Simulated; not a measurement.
## Redistribution: CH3NO + C2H7NO → CH4N2O + C2H6O

Species: CH3NO (formamide) `NC=O`, singlet; C2H7NO (ethanolamine) `NCCO`, singlet; CH4N2O (urea) `NC(N)=O`, singlet; C2H6O (ethanol) `CCO`, singlet. The partners trade H for NH2; both sit on C, so the bond types are kept.

Shapes, held fixed at every level: PBE0-D4/def2-TZVP. Flexible molecules stand in one conformer, not always the lowest. Programs: an electronic-structure code. The zero-point and thermal change to 298 K, harmonic and unscaled (PBE0-D4/def2-TZVP), is -0.5 kJ/mol.

```
               level                    kind  ΔH(298 K) (kJ/mol)  less CCSD(T)/CBS estimate
       HF/def2-TZVPP            Hartree–Fock               -86.5                      -11.1
   PBE-D4/def2-TZVPP                     GGA               -78.3                       -2.9
  PBE0-D4/def2-TZVPP           global hybrid               -82.3                       -6.9
  wB97M-V/def2-TZVPP  range-separated hybrid               -79.6                       -4.2
      MP2/def2-TZVPP     perturbation theory               -77.5                       -2.1
  CCSD(T)/def2-TZVPP   coupled cluster or CI               -75.8                       -0.4
CCSD(T)/CBS estimate   coupled cluster or CI               -75.4                        0.0
```

The highest level, CCSD(T)/CBS estimate, gives ΔH(298 K) = -75.4 kJ/mol; the levels span -86.5 to -75.4. The column of differences is taken from that level and isn't an error. No measured value is set beside it here. The CBS estimate extrapolates MP2 from def2-TZVPP and def2-QZVPP and adds CCSD(T) − MP2 in the triple-zeta set, cores frozen.

Time and hardware: 20 of the runs behind this (inputs of 6 to 11 atoms) took 0.3 s to 4.9 min of wall time each (median 6.5 s), on 2 to 4 threads of AMD EPYC 9R45 or Arm Neoverse V1 (where recorded), plus one NVIDIA H100 GPU for one of the runs. Some hosts and some GPUs were shared, so the times are rough. The program was a development build.
